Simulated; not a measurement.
Molecule: CH2O2 (charge 0, triplet). 
Coordinates optimised at B3LYP-D3(BJ)/def2-TZVP:
```xyz
5

O      0.8902    -0.6559     0.1342
C     -0.4414    -0.2928     0.1447
O     -0.5896     1.0064    -0.1275
H      1.3833    -0.1146    -0.5062
H     -1.1390    -0.9322    -0.4155
```
Charge 0, spin multiplicity 3.

Basis-set convergence of Hartree-Fock and CCSD correlation energies (hartree) with the program. Frozen core in correlated methods unless marked; unrestricted references for open shells; no spin-orbit coupling. No relativistic terms.

```csv
basis,functions,E(HF),"E(corr, CCSD)"
cc-pVDZ,-,-188.66524,-0.46892
cc-pVTZ,118,[?],[?]
```

Some entries are withheld; supply them.


- cc-pVTZ, E(HF): -188.72491
- cc-pVTZ, E(corr, CCSD): -0.59015
